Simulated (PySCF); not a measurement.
C₃H₉N, triplet, at the geometry of the source list (a higher spin typed on purpose: for a closed-shell molecule this is an excited state). Base run: HF/6-31G (PySCF).

PySCF was given this input:
```python
from pyscf import gto, scf

mol = gto.M(
    atom='''
C    -0.35760000    1.30020000    0.29480000
N    -0.13680000   -0.12320000    0.43870000
C     1.26680000   -0.45270000    0.30920000
C    -0.94200000   -0.87700000   -0.49870000
H    -0.06670000    1.67800000   -0.69890000
H     0.22140000    1.82880000    1.05040000
H    -1.41340000    1.51470000    0.45250000
H     1.67370000   -0.20010000   -0.68350000
H     1.39910000   -1.52030000    0.47740000
H     1.83160000    0.09110000    1.06470000
H    -0.69290000   -0.65480000   -1.54910000
H    -0.79050000   -1.94100000   -0.32350000
H    -1.99270000   -0.64360000   -0.33410000
''',
    basis='6-31g',
    spin=2,
    verbose=5,
)

mf = scf.UHF(mol)
mf.kernel()
mf.analyze()
```

Each row names what was changed in the base input (with any setting that the change needs).

```json
[
 {"change": "base", "E (Eh)": "-172.91980", "HOMO (eV)": "-0.02", "dipole (D)": "0.40", "<S^2>": "2.015", "core-seconds (rough)": "0.6"},
 {"change": "functional = lda,vwn", "E (Eh)": "-172.58630", "HOMO (eV)": "0.74", "dipole (D)": "0.22", "<S^2>": "2.002", "core-seconds (rough)": "3"},
 {"change": "functional = b3lyp; dispersion = d4", "E (Eh)": "-174.18620", "HOMO (eV)": "0.60", "dipole (D)": "0.01", "<S^2>": "2.004", "core-seconds (rough)": "6"},
 {"change": "functional = scan", "E (Eh)": "-174.08524", "HOMO (eV)": "0.89", "dipole (D)": "0.02", "<S^2>": "2.008", "core-seconds (rough)": "10"},
 {"change": "functional = x3lyp", "E (Eh)": "-174.07872", "HOMO (eV)": "0.62", "dipole (D)": "0.01", "<S^2>": "2.004", "core-seconds (rough)": "6"},
 {"change": "functional = tpssh", "E (Eh)": "-174.18473", "HOMO (eV)": "0.88", "dipole (D)": "0.02", "<S^2>": "2.004", "core-seconds (rough)": "10"},
 {"change": "functional = revpbe", "E (Eh)": "-174.12430", "HOMO (eV)": "0.99", "dipole (D)": "0.07", "<S^2>": "2.003", "core-seconds (rough)": "7"},
 {"change": "functional = r2scan", "E (Eh)": "-174.05712", "HOMO (eV)": "0.90", "dipole (D)": "0.04", "<S^2>": "2.007", "core-seconds (rough)": "10"},
 {"change": "functional = b3lyp5", "E (Eh)": "-174.05015", "HOMO (eV)": "0.69", "dipole (D)": "0.01", "<S^2>": "2.004", "core-seconds (rough)": "6"},
 {"change": "functional = mn15", "E (Eh)": "-173.92345", "HOMO (eV)": "0.12", "dipole (D)": "0.04", "<S^2>": "2.004", "core-seconds (rough)": "10"},
 {"change": "functional = lc_wpbe", "E (Eh)": "-174.04064", "HOMO (eV)": "-0.98", "dipole (D)": "0.16", "<S^2>": "2.006", "core-seconds (rough)": "20"},
 {"change": "functional = bhandhlyp", "E (Eh)": "-174.03194", "HOMO (eV)": "0.25", "dipole (D)": "0.12", "<S^2>": "2.007", "core-seconds (rough)": "6"},
 {"change": "functional = pbe", "E (Eh)": "-173.94017", "HOMO (eV)": "0.92", "dipole (D)": "0.09", "<S^2>": "2.003", "core-seconds (rough)": "6"}
]
```

Total energies compare only within one method and basis.

Open shells are given as the SCF converged; they aren't shown to be the lowest states, and a large step between rows can be another state.
